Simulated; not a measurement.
Input (PBE-QIDH/def2-TZVPD):

Input:
```yaml
crystal:
  periodic: [false, false, false]
  atoms:
    - {symbol: C, position_ang: [1.32387517, -0.33985083, 0.00171701]}
    - {symbol: C, position_ang: [0.13350059, 0.54571857, -0.00149199]}
    - {symbol: N, position_ang: [-1.30429584, -0.04547649, -0.00059978]}
    - {symbol: H, position_ang: [1.36721107, -0.97230732, 0.90415822]}
    - {symbol: H, position_ang: [1.36821965, -0.97747849, -0.89702872]}
    - {symbol: H, position_ang: [0.12900011, 1.20414918, -0.88342468]}
    - {symbol: H, position_ang: [0.12801455, 1.20920228, 0.87663992]}
    - {symbol: H, position_ang: [-1.30375831, -0.68794311, 0.79374403]}
    - {symbol: H, position_ang: [-1.30287079, -0.69249357, -0.79124042]}
basis:
  gaussian:
    orbitals: def2-TZVPD
hamiltonian:
  xc: {name: PBE-QIDH}
total_charge: -1
magnetization: {spin_polarized: false}
correlation: {electrons: outside_noble_gas}
```

Output:

```
Functional definition: PBE-QIDH
integrals: 0.19 GiB planned
1169 factors; integrals over basis functions are off by at most 8.5e-4 eV
mean field: 0.74 GiB planned
mean field evaluation 1: about -3648.0418 eV, gradient 2.9e1 eV
mean field evaluation 2: about -3648.0428 eV, gradient 2.9e1 eV
mean field evaluation 4: about -3650.2371 eV, gradient 3.2e0 eV
mean field evaluation 8: about -3650.2724 eV, gradient 8.9e-2 eV
mean field evaluation 16: about -3650.2725 eV, gradient 8.2e-5 eV
mean field -3650.27249635 eV, -134.1450399973 hartree, gradient 4.4e-6 eV, S^2 0.000000; 0 other end points of the search recorded, 0 dependent functions left out
3 core orbitals not correlated
reference -3650.27250992 eV, -134.1450404960 hartree; 10, 10 occupied and 152, 152 virtual orbitals, 1169 factors
second order -17.99374713 eV of doubles, -0.00000000 eV of singles
Total energy: -3656.27042563 eV, -134.3654598329 hartree
```

It need not be the lowest isomer of its formula. Whether it binds its extra electron was not tested at this geometry.
